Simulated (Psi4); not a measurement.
C$_{3}$H$_{10}$N, doublet, geometry from GFN2-xTB of the parent state (a state made from the parent by changing its charge; the spin is typed, not shown lowest).

Here is a job for Psi4.
```
memory 2 GB

molecule mol {
0 2
  N    -0.001457   -0.000790    0.349071
  C    -0.006831    1.403606   -0.098896
  C     1.219405   -0.695183   -0.098525
  C    -1.211296   -0.707730   -0.108702
  H    -0.002470    1.441351   -1.187098
  H     0.873397    1.924963    0.272714
  H    -0.895476    1.915832    0.265308
  H     1.254596   -0.710204   -1.186717
  H     1.229226   -1.720741    0.265951
  H     2.105741   -0.184277    0.273087
  H    -1.237217   -0.723067   -1.197150
  H    -2.105939   -0.206018    0.255454
  H    -1.213580   -1.733351    0.255724
  H    -0.005745   -0.003113    1.375966
}

set basis sto-3g
set reference uhf

energy('mp2')
print_variables()
```

Question: What is the computed total energy (Psi4 1.11 with MP2/STO-3G)?

Answer: -171.621603 Ha

Question: Give the SCF-reference <S^2> at the level MP2/STO-3G.

Answer: 0.771

These values belong to the state on which the SCF converged, which isn't shown to be the lowest. The species is the neutral trimethylammonium radical, held at the geometry of its parent cation. Its odd electron is diffuse (Rydberg-like), and STO-3G, which has no diffuse functions, can't describe it properly.
